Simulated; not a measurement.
A made-up structure of C2H2NS (charge +1), closed shell:

```
atom    x (Å)    y (Å)    z (Å)
  N1  -0.7307   0.4912  -0.1592
  C2   0.3155  -0.2069   0.0832
  C3   1.2870  -0.5812   1.0806
  S4   1.4443  -1.2657  -0.5158
  H5  -1.1373   1.0582   0.5796
  H6   1.3652  -0.5698   2.1377
```

It is relaxed with PBE-D4/def2-SVP and then PBE0-D4/def2-TZVP. Atoms count as bonded within 1.22 times the sum of their covalent radii (H–H: 0.88 Å). The end point is not checked to be a true minimum.

Does its bonding change? (Judge from chemistry; the calculation decides.)

Computed: Yes. Formed: none; broken: C2–S4.

Where it ends: The first stage lowers the energy by 2.13 eV in 11 steps. It ends as C₂H₂NS ([NH][C][CH][S]), total charge +1:
```xyz
6
angstrom
N -0.7799 0.6849 0.2815
C 0.1298 0.0582 0.5659
C 1.2687 -0.7458 0.8522
S 1.8759 -1.5646 -0.3854
H -1.5830 1.2329 0.0113
H 1.6326 -0.7398 1.8806
```

Labels in which every atom is bracketed show which atoms are joined, not bond orders.

For scale, one of the runs: PBE0-D4/def2-TZVP relaxation, 142 basis functions, launched by `dft run in.yaml --threads 2 --pin off --events-out ev --progress --plain --max-ram 4352MiB`. Hardware: 2 CPU threads of an Arm Neoverse V1, shared host. Wall time about 19 s.
